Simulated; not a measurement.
## Molecular dynamics of CH$_{6}$BCl

input.yaml

```yaml
crystal:
  periodic: [false, false, false]
  atoms:
    - { symbol: B, position_ang: [-0.020989, -0.25994, 0.266378] }
    - { symbol: C, position_ang: [-0.009688, 0.052879, 1.933958] }
    - { symbol: H, position_ang: [-0.947026, -0.036532, 2.490776] }
    - { symbol: H, position_ang: [0.830488, -0.295664, 2.542272] }
    - { symbol: H, position_ang: [0.15629, 1.125814, 1.755626] }
    - { symbol: H, position_ang: [1.056643, -0.163756, -0.220461] }
    - { symbol: H, position_ang: [-1.024008, 0.109182, -0.248433] }
    - { symbol: Cl, position_ang: [-0.308832, -2.44825, 0.337496] }
    - { symbol: H, position_ang: [-0.166878, -1.270537, 1.301985] }
basis:
  gaussian: { orbitals: "6-31G*" }
hamiltonian:
  xc: b3lyp
  dispersion: d4
md:
  timestep: 0.5
  n_steps: 200
  ensemble: nve
  temperature: 100.0
  initial_velocities: maxwell_boltzmann
  seed: 6475
```

Command:

```bash
$ dft run input.yaml --threads 1 --pin off --max-ram 2048MiB --backend cpu --events-out ev --progress --plain --runs-dir out
```

It starts at the highest image of a converged band, a first-order saddle point between two minima.

Output, in part (step lines, the closing report, with atoms numbered from 0):

```
md step     0: t =     0.00 fs  T =   100.0 K  F+E_penalty+E_count = -14332.87562429 eV  E_kin = 0.090482 eV  conserved = -14332.78514230 eV  (24 SCF iters)
md step     1: t =     0.50 fs  T =    98.4 K  F+E_penalty+E_count = -14332.87411606 eV  E_kin = 0.088991 eV  conserved = -14332.78512530 eV  (24 SCF iters)
md step     2: t =     1.00 fs  T =    93.6 K  F+E_penalty+E_count = -14332.86977906 eV  E_kin = 0.084704 eV  conserved = -14332.78507514 eV  (24 SCF iters)
md step     3: t =     1.50 fs  T =    86.6 K  F+E_penalty+E_count = -14332.86340319 eV  E_kin = 0.078400 eV  conserved = -14332.78500347 eV  (23 SCF iters)
md step     4: t =     2.00 fs  T =    78.7 K  F+E_penalty+E_count = -14332.85610940 eV  E_kin = 0.071180 eV  conserved = -14332.78492901 eV  (23 SCF iters)
md step     5: t =     2.50 fs  T =    70.9 K  F+E_penalty+E_count = -14332.84906110 eV  E_kin = 0.064190 eV  conserved = -14332.78487113 eV  (23 SCF iters)
md step     6: t =     3.00 fs  T =    64.5 K  F+E_penalty+E_count = -14332.84316261 eV  E_kin = 0.058319 eV  conserved = -14332.78484383 eV  (23 SCF iters)
md step     7: t =     3.50 fs  T =    59.7 K  F+E_penalty+E_count = -14332.83884261 eV  E_kin = 0.053992 eV  conserved = -14332.78485075 eV  (23 SCF iters)
[... lines left out ...]
Total energy: -14333.47834222 eV, -526.7456134960 hartree
Atom 0 at     0.162603     0.976969     0.386006 Å, force     0.327185     0.670937    -0.879956 eV/Å
Atom 1 at     0.098399     0.683253     1.887480 Å, force    -0.348206    -0.560304     0.546058 eV/Å
Atom 2 at    -0.881965     0.225742     2.074019 Å, force    -0.004739    -0.095544     0.306463 eV/Å
Atom 3 at     0.883979     0.030639     2.285092 Å, force     0.007230     0.111469    -0.001458 eV/Å
Atom 4 at     0.088537     1.611148     2.478425 Å, force     0.051354     0.109834    -0.084491 eV/Å
Atom 5 at     1.199133     0.896610    -0.240203 Å, force    -0.343298    -0.100019     0.047169 eV/Å
Atom 6 at    -0.829763     1.382466    -0.185309 Å, force     0.303010    -0.174995     0.075091 eV/Å
Atom 7 at    -0.411396    -3.096084     0.374166 Å, force    -0.078534    -0.117324     0.469447 eV/Å
Atom 8 at    -0.204190    -2.670836    -0.808994 Å, force     0.085999     0.155946    -0.478322 eV/Å
Dipole moment:     0.020057     0.054532    -0.112698 e Å
```

The steps, from the saved trajectory:

```csv
time (fs),T (K),potential energy less start (eV),conserved less start (meV/atom)
0,100,0.000,0.00
3,64,0.032,0.03
6,47,0.048,0.02
9,37,0.057,0.04
12,75,0.022,0.01
15,95,0.005,0.03
18,157,-0.052,0.02
21,233,-0.120,0.02
24,320,-0.199,0.03
27,448,-0.315,0.01
30,574,-0.429,0.02
33,688,-0.532,-0.01
36,730,-0.570,0.02
39,801,-0.634,-0.02
42,785,-0.619,0.03
45,763,-0.600,0.00
48,734,-0.574,0.03
51,762,-0.599,0.00
54,731,-0.571,0.03
57,721,-0.561,0.01
60,724,-0.565,0.02
63,774,-0.610,0.00
66,776,-0.612,0.01
69,756,-0.593,0.02
72,771,-0.607,0.02
75,809,-0.641,0.02
78,820,-0.651,0.00
81,780,-0.615,0.03
84,794,-0.628,0.01
87,806,-0.639,0.03
90,813,-0.645,-0.01
93,764,-0.601,0.03
96,781,-0.616,0.00
99,764,-0.601,0.04
```

All steps were run. The conserved energy stayed within 0.043 meV per atom of its start (net change 0.024 meV per atom), so the integration is sound. The kinetic energy rose, since the run started high on the potential surface and went downhill. It ends in pieces (CH5B + ClH), so much of that is their flight and rotation, not heat. A run of 0.1 ps of so small a system gives no equilibrium averages. The orbitals stay closed-shell, which can raise the energy where a bond breaks towards radicals; this wasn't checked here.

Between its relaxed ends the band would form B1–Cl8, C2–H9 and break B1–C2, Cl8–H9. These pairs go: B1–Cl8 2.21 → 4.11 Å, C2–H9 1.47 → 4.31 Å, B1–C2 1.70 → 1.53 Å, Cl8–H9 1.53 → 1.27 Å. In the last frame they stand as before the step (other bonds may differ from the relaxed reactants and products). It ends as CH5B + ClH. Pairs count as bonded within 1.25 times the sum of covalent radii (0.12 Å more for H–H).

Last frame:

```xyz
9
Properties=species:S:1:pos:R:3
B 0.163 0.977 0.386
C 0.098 0.683 1.887
H -0.882 0.226 2.074
H 0.884 0.031 2.285
H 0.088 1.611 2.478
H 1.199 0.897 -0.240
H -0.830 1.383 -0.185
Cl -0.411 -3.096 0.374
H -0.204 -2.671 -0.809
```

Time of the run: 6.7 min on 1 thread of Arm Neoverse V1, on a shared host, peak memory 0.11 GiB.
